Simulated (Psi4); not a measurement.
# CH4N2S (thiourea): CAM-B3LYP/aug-cc-pVDZ (sweep point 4)

What is the vertical ionisation energy of CH4N2S (thiourea) at CAM-B3LYP/aug-cc-pVDZ (sweep point 4)? 

The calculation is run with Psi4 1.11.

4 further runs of the same task are left out: 4 set aside as unsound or not needed.

## Step 1: Starting point

CH4N2S: 8 atoms, total charge 0, spin state singlet. As SMILES, `NC(N)=S`. Geometry: relaxed at PBE0-D4/def2-TZVP. This is one conformer, not always the lowest.

Bond lengths: N1–C2 1.355 Å, C2–N3 1.355 Å, C2–S4 1.656 Å, N1–H5 1.005 Å, N1–H6 1.007 Å, N3–H7 1.005 Å, N3–H8 1.007 Å. Angles: N1–C2–N3 114.9°, N1–C2–S4 122.5°, N3–C2–S4 122.5°, C2–N1–H5 115.6°, C2–N1–H6 120.3°, C2–N3–H7 115.6°, C2–N3–H8 120.3°, H5–N1–H6 117.1°, H7–N3–H8 117.1°.

## Step 2: A single-point energy at CAM-B3LYP/aug-cc-pVDZ (sweep point 4)

Contents of ch4n2s.py:

```python
import psi4

psi4.set_memory(1600000000)
psi4.set_num_threads(1)
psi4.core.set_output_file('run.log', False)

molecule = psi4.geometry("""
0 1
N      0.26299318     2.12535608    -0.59490468
C     -0.39899677    -0.34685923    -0.66093171
N      0.23712283    -1.69060568     1.42334172
S     -1.87436265    -1.62943525    -3.10482002
H     -0.41967038     3.19552688    -2.00634112
H      0.58505921     2.98805385     1.06975506
H     -0.00931635    -3.56846433     1.29569072
H      1.61720872    -1.07359121     2.57821004
units au
symmetry c1
""")

psi4.set_options({
    'basis': 'aug-cc-pVDZ',
    'puream': True,
    'scf_type': 'pk',
    'dft_radial_points': 50,
    'dft_spherical_points': 194,
})

result, w = psi4.energy('cam-b3lyp', molecule=molecule, return_wfn=True)
print('E =', round(result, 9))
```

On the command line:

```sh
$ python ch4n2s.py
```

run.log:

```text
[...]
  Running in c1 symmetry.
[...]
  Nuclear repulsion =  158.226581208319743
[...]
  Multiplicity = 1
[...]
  Nalpha       = 20
  Nbeta        = 20
[...]
    Number of basis functions: 132
[...]
   @RKS iter   1:  -547.89751307828067   -8.91867e-02   6.17406e-03 ADIIS/DIIS
[...]
   @RKS iter   8:  -548.19212761593917   -3.34486e-07   9.90467e-07 DIIS
[...]
    Orbital Energies [Eh]
    ---------------------
    Doubly Occupied:
       1A    -88.895097     2A    -14.446107     3A    -14.446080
       4A    -10.387681     5A     -7.958884     6A     -5.924456
       7A     -5.918522     8A     -5.915045     9A     -1.081114
      10A     -0.985913    11A     -0.818144    12A     -0.699691
      13A     -0.638622    14A     -0.620249    15A     -0.557603
      16A     -0.494329    17A     -0.436656    18A     -0.361889
      19A     -0.283783    20A     -0.272937
[...]
  @RKS Final Energy:  -548.19212761593917
   => Energetics <=
    Nuclear Repulsion Energy =            158.2265812083197432
    One-Electron Energy =               -1066.6649118405287027
    Two-Electron Energy =                 394.9601286516686969
    DFT Exchange-Correlation Energy =     -34.7139256353989438
    Empirical Dispersion Energy =           0.0000000000000000
    VV10 Nonlocal Energy =                  0.0000000000000000
    Total Energy =                       -548.1921276159391709
[...]
 Multipole Moments:
 ------------------------------------------------------------------------------------
     Multipole            Electronic (a.u.)      Nuclear  (a.u.)        Total (a.u.)
 ------------------------------------------------------------------------------------
 L = 1.  Multiply by 2.5417464519 to convert [e a0] to [Debye]
 Dipole X            :         -1.3792352            2.3207811            0.9415459
 Dipole Y            :         -1.1989899            2.0175071            0.8185172
 Dipole Z            :         -2.2846539            3.8442639            1.5596100
 Magnitude           :                                                    1.9972137
[...]
```

On the terminal:

```text
E = -548.192127616
```

Run time: 31 s. Hardware: 1 thread of Intel Xeon at 2.70GHz, shared host; peak memory 1.3 GiB.

## Step 3: The doublet cation, same level

Contents of ch4n2s.py:

```python
import psi4

psi4.set_memory('1600 MB')
psi4.set_num_threads(1)
psi4.core.set_output_file('output.dat', False)

m = psi4.geometry("""
1 2
N      0.26299318     2.12535608    -0.59490468
C     -0.39899677    -0.34685923    -0.66093171
N      0.23712283    -1.69060568     1.42334172
S     -1.87436265    -1.62943525    -3.10482002
H     -0.41967038     3.19552688    -2.00634112
H      0.58505921     2.98805385     1.06975506
H     -0.00931635    -3.56846433     1.29569072
H      1.61720872    -1.07359121     2.57821004
units au
symmetry c1
""")

psi4.set_options({
    'basis': 'aug-cc-pVDZ',
    'reference': 'uks',
    'puream': True,
    'scf_type': 'pk',
    'dft_radial_points': 50,
    'dft_spherical_points': 194,
    'maxiter': 100,
})

e = psi4.energy("cam-b3lyp")
print(f'cam-b3lyp energy: {e:.10f} Eh')
```

On the command line:

```sh
$ python ch4n2s.py
```

output.dat:

```text
[...]
  Running in c1 symmetry.
[...]
  Nuclear repulsion =  158.226581208319743
[...]
  Multiplicity = 2
[...]
  Nalpha       = 20
  Nbeta        = 19
[...]
    Number of basis functions: 132
[...]
   @UKS iter   1:  -547.61203816324462    1.96288e-01   5.97951e-03 ADIIS/DIIS
[...]
   @UKS iter  15:  -547.88334647176418   -4.58934e-07   8.10860e-07 DIIS
[...]
   @S^2 Observed:                7.540539120E-01
[...]
    Orbital Energies [Eh]
    ---------------------
    Alpha Occupied:
       1A    -89.226122     2A    -14.664865     3A    -14.664834
       4A    -10.627542     5A     -8.287052     6A     -6.257758
       7A     -6.248694     8A     -6.240076     9A     -1.305782
      10A     -1.202281    11A     -1.104002    12A     -0.923634
      13A     -0.856566    14A     -0.848282    15A     -0.769365
      16A     -0.722633    17A     -0.711288    18A     -0.602311
      19A     -0.570451    20A     -0.557638
    Alpha Virtual:
      21A     -0.197393    22A     -0.146335    23A     -0.119319
      24A     -0.108995    25A     -0.095195    26A     -0.078216
[...]
  @UKS Final Energy:  -547.88334647176418
   => Energetics <=
    Nuclear Repulsion Energy =            158.2265812083197432
    One-Electron Energy =               -1056.3956933381741692
    Two-Electron Energy =                 384.8216729801743554
    DFT Exchange-Correlation Energy =     -34.5359073220840642
    Empirical Dispersion Energy =           0.0000000000000000
    VV10 Nonlocal Energy =                  0.0000000000000000
    Total Energy =                       -547.8833464717640709
[...]
 Multipole Moments:
 ------------------------------------------------------------------------------------
     Multipole            Electronic (a.u.)      Nuclear  (a.u.)        Total (a.u.)
 ------------------------------------------------------------------------------------
 L = 1.  Multiply by 2.5417464519 to convert [e a0] to [Debye]
 Dipole X            :         -1.8041638            2.3207811            0.5166174
 Dipole Y            :         -1.5683971            2.0175071            0.4491100
 Dipole Z            :         -2.9885239            3.8442639            0.8557400
 Magnitude           :                                                    1.0958486
[...]
```

Standard output:

```text
cam-b3lyp energy: -547.8833464718 Eh
```

It took 45 s on 1 thread of Intel Xeon at 2.70GHz, shared host; peak memory 1.3 GiB.

## Step 4: What came out

Level: CAM-B3LYP/aug-cc-pVDZ (sweep point 4).

| quantity | value |
| --- | --- |
| singlet CH4N2S: total energy | -548.19213 Eh |
| singlet CH4N2S: dipole moment | 5.08 D |
| singlet CH4N2S: HOMO energy | -7.43 eV |
| singlet CH4N2S: LUMO energy | -0.16 eV |
| singlet CH4N2S: HOMO–LUMO gap | 7.27 eV |
| doublet cation: total energy | -547.88335 Eh |
| doublet cation: HOMO energy (highest over α and β) | -14.81 eV |
| doublet cation: LUMO energy (lowest over α and β) | -9.43 eV |
| doublet cation: ⟨S²⟩ | 0.754 |
| vertical ionisation energy (to the doublet cation) | 8.402 eV |

**Reading.** Removing an electron at fixed nuclei costs 8.40 eV (811 kJ/mol). The negative HOMO energy of the first species, 7.43 eV, lies 0.98 eV below that difference.
